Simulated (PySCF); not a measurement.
# CS2 (carbon disulfide): CISD/STO-3G

Aim: the vertical ionisation energy of CS2 (carbon disulfide) at CISD/STO-3G, from 2 runs. Input form: a Python script.

The results are computed with PySCF 2.14.0.

8 further runs of the same task are left out: 1 that didn't finish, 7 set aside as unsound or not needed.

**1. The molecule**

CS2: 3 atoms, total charge 0, spin state singlet. SMILES: `S=C=S`. The shape is that of a PBE0-D4/def2-TZVP optimisation.

Bond lengths: S1–C2 1.548 Å, C2–S3 1.548 Å. Angles: S1–C2–S3 180.0°.

**2. A single-point energy at CISD/STO-3G**

input.py reads:

```python
from pyscf import gto, scf, ci

mol = gto.M(
    atom='''
S    1.357000  -0.156000   0.729100
C    0.000000   0.000000   0.000000
S   -1.357000   0.156000  -0.729100
''',
    max_memory=1860,
    verbose=4,
    charge=0,
    basis='sto-3g',
)

hf = scf.RHF(mol)
hf.conv_tol = 1e-10
hf.kernel()
if not hf.converged:
    hf = hf.newton().run(hf.mo_coeff, hf.mo_occ)

cisd = ci.CISD(hf, frozen=11)
cisd.kernel()
energy = cisd.e_tot
print('Final energy', energy)
```

The run is started by

```sh
$ OMP_NUM_THREADS=1 python input.py
```

Output:

```text
PySCF version 2.14.0

[INPUT] num. atoms = 3
[INPUT] num. electrons = 38
[INPUT] charge = 0
[INPUT] spin (= nelec alpha-beta = 2S) = 0
[INPUT] symmetry False subgroup None
[INPUT] Mole.unit = angstrom
[INPUT] Symbol           X                Y                Z      unit          X                Y                Z       unit  Magmom
[INPUT]  1 S      1.357000000000  -0.156000000000   0.729100000000 AA    2.564358351035  -0.294797275432   1.377799317420 Bohr   0.0
[INPUT]  2 C      0.000000000000   0.000000000000   0.000000000000 AA    0.000000000000   0.000000000000   0.000000000000 Bohr   0.0
[INPUT]  3 S     -1.357000000000   0.156000000000  -0.729100000000 AA   -2.564358351035   0.294797275432  -1.377799317420 Bohr   0.0

nuclear repulsion = 109.366273437988
number of shells = 13
number of NR pGTOs = 69
number of NR cGTOs = 23
basis = sto-3g
ecp = {}

******** <class 'pyscf.scf.hf.RHF'> ********
method = RHF
initial guess = minao
damping factor = 0
level_shift factor = 0
DIIS = <class 'pyscf.scf.diis.CDIIS'>
diis_start_cycle = 1
diis_space = 8
diis_damp = 0
SCF conv_tol = 1e-10
SCF conv_tol_grad = None
SCF max_cycles = 50
direct_scf = True
direct_scf_tol = 1e-13
Set gradient conv threshold to 1e-05
Initial guess from minao.
init E= -823.779317682403
  HOMO = -0.260438681755654  LUMO = 0.104678402485518  gap/eV = 9.93534
cycle= 1 E= -823.625692377352  delta_E= 0.154  |g|= 0.56  |ddm|= 2.87
  HOMO = -0.231544376083222  LUMO = 0.159161896037045  gap/eV = 10.63166
cycle= 2 E= -823.656312798148  delta_E= -0.0306  |g|= 0.464  |ddm|= 1.28
  HOMO = -0.232432739649021  LUMO = 0.241269356910813  gap/eV = 12.89009
cycle= 3 E= -823.72311593981  delta_E= -0.0668  |g|= 0.0213  |ddm|= 0.609
  HOMO = -0.232988390145986  LUMO = 0.244527159671887  gap/eV = 12.99386
cycle= 4 E= -823.723306301655  delta_E= -0.00019  |g|= 0.00224  |ddm|= 0.0493
  HOMO = -0.232949249531262  LUMO = 0.243333694953788  gap/eV = 12.96032
cycle= 5 E= -823.723308044548  delta_E= -1.74e-06  |g|= 0.000628  |ddm|= 0.00352
  HOMO = -0.232993176786061  LUMO = 0.243329932100677  gap/eV = 12.96141
cycle= 6 E= -823.723308276389  delta_E= -2.32e-07  |g|= 3.61e-05  |ddm|= 0.0021
  HOMO = -0.232993697244288  LUMO = 0.243314830436906  gap/eV = 12.96102
cycle= 7 E= -823.723308277071  delta_E= -6.82e-10  |g|= 9.01e-07  |ddm|= 0.000126
  HOMO = -0.232993637833334  LUMO = 0.243315473291829  gap/eV = 12.96103
cycle= 8 E= -823.723308277069  delta_E= 1.93e-12  |g|= 8.12e-08  |ddm|= 2.17e-06
  HOMO = -0.232993632581013  LUMO = 0.243315482084148  gap/eV = 12.96103
Extra cycle  E= -823.723308277068  delta_E= 6.82e-13  |g|= 6.06e-08  |ddm|= 1.56e-07
converged SCF energy = -823.723308277068

******** <class 'pyscf.ci.cisd.RCISD'> ********
CISD nocc = 8, nmo = 12
frozen orbitals 11
max_cycle = 50
direct = 0
conv_tol = 1e-09
max_cycle = 50
max_space = 12
lindep = 0
nroots = 1
Init t2, MP2 energy = -0.169695071423639
RCISD converged
E(RCISD) = -823.8758883441562  E_corr = -0.1525800670879192
Final energy -823.8758883441562
```

Run time: 0.85 s. Hardware: 1 thread of Arm Neoverse V1, shared host; peak memory 0.1 GiB.

**3. The doublet cation**

input.py reads:

```python
from pyscf import gto, ci

mol = gto.Mole()
mol.atom = '''
S      2.564358    -0.294797     1.377799
C      0.000000     0.000000     0.000000
S     -2.564358     0.294797    -1.377799
'''
mol.unit = 'bohr'
mol.verbose = 3
mol.basis = 'sto-3g'
mol.charge = 1
mol.spin = 1
mol.max_memory = 1860
mol.build()

hf = mol.UHF()
hf.conv_tol = 1e-10
hf.kernel()
if not hf.converged:
    hf = hf.newton().run(hf.mo_coeff, hf.mo_occ)

cisd = ci.CISD(hf, frozen=11)
cisd.kernel()
energy = cisd.e_tot
print('Final energy', energy)
```

The run is started by

```sh
$ OMP_NUM_THREADS=1 python input.py
```

Output:

```text
converged SCF energy = -823.530228062262  <S^2> = 1.1028322  2S+1 = 2.3262263
E(UCISD) = -823.6684535320882  E_corr = -0.1382254698261368
Final energy -823.6684535320882
```

It took 0.93 s on 1 thread of Arm Neoverse V1, shared host; peak memory 0.12 GiB.

**4. Outcome**

Level: CISD/STO-3G, 11 core orbitals frozen.

| quantity | value |
| --- | --- |
| singlet CS2: total energy | -823.87589 Eh |
| singlet CS2: dipole moment (Hartree–Fock density) | 0.00 D |
| singlet CS2: HOMO energy (Hartree–Fock orbitals) | -6.34 eV |
| singlet CS2: LUMO energy (Hartree–Fock orbitals) | 6.62 eV |
| singlet CS2: HOMO–LUMO gap (Hartree–Fock orbitals) | 12.96 eV |
| singlet CS2: correlation energy (11 core orbitals frozen) | -152.6 mEh |
| doublet cation: total energy | -823.66845 Eh |
| doublet cation: HOMO energy (Hartree–Fock orbitals) (highest over α and β) | -14.30 eV |
| doublet cation: LUMO energy (Hartree–Fock orbitals) (lowest over α and β) | -4.49 eV |
| doublet cation: correlation energy (11 core orbitals frozen) | -138.2 mEh |
| doublet cation: ⟨S²⟩ of the reference determinant | 1.103 |
| vertical ionisation energy (to the doublet cation) | 5.645 eV |

The vertical ionisation energy comes to 5.64 eV (130 kcal/mol). In a minimal basis such a difference can be off by several eV, whatever the method. Mulliken charges (singlet CS2) of the mean-field density run from -0.23 on C2 to +0.12 on S1. ⟨S²⟩ (doublet cation) is 1.10 where a pure doublet has 0.75: the reference is spin-contaminated.
